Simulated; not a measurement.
# Relaxing SrZn2

Theory: DFT PBE, scalar-relativistic, plane waves, PAW. Cutoff 420 eV, Γ-centred k mesh, Gaussian smearing, no spin polarisation in the final step.

A relaxed cell is given with its space group left out.

```
CELL_PARAMETERS angstrom
0.00000 4.10896 4.10896
4.10896 0.00000 4.10896
4.10896 4.10896 0.00000
ATOMIC_POSITIONS crystal
Sr 0.50000 0.50000 0.50000
Sr 0.75000 0.75000 0.75000
Zn 0.12500 0.12500 0.12500
Zn 0.62500 0.12500 0.12500
Zn 0.12500 0.12500 0.62500
Zn 0.12500 0.62500 0.12500
```

Formation energies are uncorrected and refer to the elements' standard structures at the same level.

Task: What space group does it have?

Result: Fd-3m (No. 227). Conventional cell: a = 8.218 Å. Sr has 12 Zn at 3.41 Å and 4 Sr at 3.56 Å; Zn is coordinated by 6 Zn at 2.91 Å and 6 Sr at 3.41 Å.

Task: How far does it lie from the elements in energy?

Result: -0.17 eV/atom.

Task: Is it a metal?

Result: Yes, bands cross the Fermi level on the 8×8×8 mesh.

The final run used a 8×8×8 mesh on its 6-atom cell and 0.10 eV smearing. The k mesh leaves about 4 meV/atom of noise in metals. The cell came from a trial start, so SrZn2 may not exist in this structure.

Cost: 4 runs of about 8.9 core-minutes in all, on Intel Xeon Platinum 8259CL (Skylake/Cascade Lake) (shared hosts).